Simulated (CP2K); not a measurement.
# BF (SMILES [B]F) at HF/STO-3G

What is the energy change on altering one bond length of BF at HF/STO-3G? 

Program for the calculation: CP2K 2026.2.

## Step 1: The system as given

The species is BF (2 atoms), meant as a singlet with charge 0. SMILES: `[B]F`. The shape is that of a PBE0-D4/def2-TZVP optimisation.

Bond lengths: B1–F2 1.263 Å.

## Step 2: A single-point energy at HF/STO-3G

gas.inp reads:

```
&GLOBAL
    PROJECT gas
    RUN_TYPE ENERGY
    PRINT_LEVEL MEDIUM
&END GLOBAL

&FORCE_EVAL
    METHOD QUICKSTEP
    &DFT
        BASIS_SET_FILE_NAME ./sto_3g.basis
        POTENTIAL_FILE_NAME POTENTIAL
        &QS
            METHOD GAPW
            EPS_DEFAULT 1.0E-10
        &END QS
        &MGRID
            CUTOFF 280
            REL_CUTOFF 50
            NGRIDS 4
        &END MGRID
        &POISSON
            PERIODIC NONE
            POISSON_SOLVER WAVELET
        &END POISSON
        &SCF
            SCF_GUESS ATOMIC
            EPS_SCF 1.0E-06
            MAX_SCF 40
            &OT
                MINIMIZER DIIS
                PRECONDITIONER FULL_SINGLE_INVERSE
            &END OT
            &OUTER_SCF
                EPS_SCF 1.0E-06
                MAX_SCF 8
            &END OUTER_SCF
        &END SCF
        &XC
            &XC_FUNCTIONAL NONE
            &END XC_FUNCTIONAL
            &HF
                FRACTION 1
                &SCREENING
                    EPS_SCHWARZ 1.0E-10
                &END SCREENING
                &MEMORY
                    MAX_MEMORY 1050
                &END MEMORY
            &END HF
        &END XC
        &PRINT
            &MOMENTS
                PERIODIC F
                REFERENCE COM
                MAX_MOMENT 1
            &END MOMENTS
            &MO_CUBES
                NLUMO 1
                NHOMO -1
                WRITE_CUBE F
            &END MO_CUBES
            &LOWDIN ON
            &END LOWDIN
            &HIRSHFELD OFF
            &END HIRSHFELD
            &MO_MOLDEN ON
                NDIGITS 8
                NLUMO 1
            &END MO_MOLDEN
        &END PRINT
    &END DFT
    &SUBSYS
        &CELL
            ABC 11.3 11.3 11.3
            PERIODIC NONE
        &END CELL
        &COORD
            UNIT bohr
            B      0.0000000     0.0000000    -0.0176689
            F      0.0000000     0.0000000     2.3692252
        &END COORD
        &TOPOLOGY
            &CENTER_COORDINATES
            &END CENTER_COORDINATES
        &END TOPOLOGY
        &KIND B
            BASIS_SET STO-3G
            POTENTIAL ALL
            LEBEDEV_GRID 194
            RADIAL_GRID 100
        &END KIND
        &KIND F
            BASIS_SET STO-3G
            POTENTIAL ALL
            LEBEDEV_GRID 194
            RADIAL_GRID 100
        &END KIND
    &END SUBSYS
&END FORCE_EVAL
```

On the command line:

```bash
$ OMP_NUM_THREADS=1 cp2k.psmp -i gas.inp > gas.out 2>&1
```

What it wrote:

```text
CP2K| version string:                                       CP2K version 2026.2
[...]
 GLOBAL| Method name                                                        CP2K
[...]
 GLOBAL| Run type                                                         ENERGY
[...]
 DFT| Spin restricted Kohn-Sham (RKS) calculation                            RKS
 DFT| Multiplicity                                                             1
[...]
 DFT| Charge                                                                   0
[...]
 QS| Method:                                                                GAPW
[...]
 QS| Density cutoff [a.u.]:                                                140.0
[...]
 QS| Relative density cutoff [a.u.]:                                        25.0
[...]
                             - Atoms:                                          2
[...]
                             - Spherical basis functions:                     10
[...]
 Number of electrons:                                                         14
[...]
     1 OT DIIS     0.80E-01    0.9     2.66038664      -111.4629754519 -1.11E+02
[...]
    34 OT DIIS     0.80E-01    0.5     0.00000048      -122.3574777831 -4.69E-12
  *** SCF run converged in    34 steps ***
[...]
  Overlap energy of the core charge distribution:               0.00001692317859
  Self energy of the core charge distribution:               -120.81572749360511
  Core Hamiltonian energy:                                     -9.81392455218380
  Hartree energy:                                              19.20355705597457
  Exchange-correlation energy:                                  0.00000000000000
  Hartree-Fock Exchange energy:                               -14.18204585621806
[...]
                     Mulliken Population Analysis
 #  Atom  Element  Kind  Atomic population                           Net charge
       1     B        1          4.819493                              0.180507
       2     F        2          9.180507                             -0.180507
 # Total charge                             14.000000                 -0.000000
[...]
  Dipole moment [Debye]
    X= -0.1468730E-06 Y= -0.1544770E-05 Z=  0.1094987E+01  Total=      1.0949867
[...]
 HOMO - LUMO gap [eV] :   16.538973
 ENERGY| Total FORCE_EVAL ( QS ) energy [hartree]           -122.357477783120771
[...]
```

It took 40 s on 1 thread of Arm Neoverse V2, shared host; peak memory 0.69 GiB.

## Step 3: The distorted shape, same level

qs.inp reads:

```
&GLOBAL
 PROJECT qs
 RUN_TYPE ENERGY
 PRINT_LEVEL MEDIUM
&END GLOBAL

&FORCE_EVAL
 METHOD QS
 &DFT
  BASIS_SET_FILE_NAME ./sto_3g.basis
  POTENTIAL_FILE_NAME POTENTIAL
  &QS
   METHOD GAPW
   EPS_DEFAULT 1.0E-10
  &END QS
  &MGRID
   CUTOFF 280
   REL_CUTOFF 50
   NGRIDS 4
  &END MGRID
  &POISSON
   PERIODIC NONE
   POISSON_SOLVER WAVELET
  &END POISSON
  &SCF
   SCF_GUESS ATOMIC
   EPS_SCF 1.0E-07
   MAX_SCF 80
   ADDED_MOS 5
   &DIAGONALIZATION
    ALGORITHM STANDARD
   &END DIAGONALIZATION
   &MIXING
    METHOD DIRECT_P_MIXING
    ALPHA 0.4
   &END MIXING
  &END SCF
  &XC
   &XC_FUNCTIONAL NONE
   &END XC_FUNCTIONAL
   &HF
    FRACTION 1
    &SCREENING
     EPS_SCHWARZ 1.0E-10
    &END SCREENING
    &MEMORY
     MAX_MEMORY 1050
    &END MEMORY
   &END HF
  &END XC
  &PRINT
   &MOMENTS
    PERIODIC F
    REFERENCE COM
    MAX_MOMENT 1
   &END MOMENTS
   &MO ON
    ENERGIES T
    OCCUPATION_NUMBERS T
    NDIGITS 6
    &EACH
     QS_SCF 0
    &END EACH
    ADD_LAST NUMERIC
   &END MO
   &LOWDIN ON
   &END LOWDIN
   &HIRSHFELD OFF
   &END HIRSHFELD
  &END PRINT
 &END DFT
 &SUBSYS
  &CELL
   ABC 11.5 11.5 11.5
   PERIODIC NONE
  &END CELL
  &COORD
   B      5.750000     5.750000     5.023700
   F      5.750000     5.750000     6.476300
  &END COORD
  &KIND B
   BASIS_SET STO-3G
   POTENTIAL ALL
   LEBEDEV_GRID 194
   RADIAL_GRID 100
  &END KIND
  &KIND F
   BASIS_SET STO-3G
   POTENTIAL ALL
   LEBEDEV_GRID 194
   RADIAL_GRID 100
  &END KIND
 &END SUBSYS
&END FORCE_EVAL
```

On the command line:

```bash
$ OMP_NUM_THREADS=1 cp2k.psmp -i qs.inp > qs.out 2>&1
```

What it wrote:

```text
CP2K| version string:                                       CP2K version 2026.2
[...]
 GLOBAL| Method name                                                        CP2K
[...]
 GLOBAL| Run type                                                         ENERGY
[...]
 *** WARNING in qs_environment.F:2210 :: More added MOs requested than     ***
 *** available. The full set of unoccupied MOs will be used. Use           ***
 *** 'ADDED_MOS -1' to always use all available MOs and to get rid of this ***
[...]
 DFT| Spin restricted Kohn-Sham (RKS) calculation                            RKS
 DFT| Multiplicity                                                             1
[...]
 DFT| Charge                                                                   0
[...]
 QS| Method:                                                                GAPW
[...]
 QS| Density cutoff [a.u.]:                                                140.0
[...]
 QS| Relative density cutoff [a.u.]:                                        25.0
[...]
                             - Atoms:                                          2
[...]
                             - Spherical basis functions:                     10
[...]
 Number of electrons:                                                         14
[...]
     1 P_Mix/Diag. 0.40E+00    1.0     0.51469044      -121.9051136580 -1.22E+02
[...]
    15 DIIS/Diag.  0.11E-06    0.5     0.00000002      -122.3189733912 -7.11E-14
  *** SCF run converged in    15 steps ***
[...]
  Overlap energy of the core charge distribution:               0.00000026309929
  Self energy of the core charge distribution:               -120.81572749360511
  Core Hamiltonian energy:                                     -9.76996417781698
  Hartree energy:                                              19.19227565911304
  Exchange-correlation energy:                                  0.00000000000000
  Hartree-Fock Exchange energy:                               -14.15356308679928
[...]
                     Mulliken Population Analysis
 #  Atom  Element  Kind  Atomic population                           Net charge
       1     B        1          4.786281                              0.213719
       2     F        2          9.213719                             -0.213719
 # Total charge                             14.000000                 -0.000000
[...]
  Dipole moment [Debye]
    X= -0.2975167E-09 Y= -0.2975153E-09 Z=  0.3170947E+00  Total=      0.3170947
 ENERGY| Total FORCE_EVAL ( QS ) energy [hartree]           -122.318973391242494
[...]
```

Wall time 9.3 s (1 thread of Arm Neoverse V2, shared host); peak memory 0.69 GiB.

## Step 4: Results

At HF/STO-3G:

| quantity | value |
| --- | --- |
| first shape: total energy | -122.35748 Eh |
| first shape: dipole moment | 1.09 D |
| first shape: HOMO energy | -7.62 eV |
| first shape: LUMO energy | 8.92 eV |
| first shape: HOMO–LUMO gap | 16.54 eV |
| distorted shape: total energy | -122.31897 Eh |
| distorted shape: dipole moment | 0.32 D |
| distorted shape: HOMO energy | -7.97 eV |
| distorted shape: LUMO energy | 7.74 eV |
| distorted shape: HOMO–LUMO gap | 15.71 eV |
| energy change with the B1–F2 bond stretched from 1.263 to 1.453 Å | 1.048 eV |

What this shows: With the B1–F2 bond stretched from 1.263 to 1.453 Å the energy rises by 1.05 eV (24 kcal/mol). The first shape isn't relaxed at this level, so the change isn't measured from a minimum. The minimal basis adds a large error of its own.
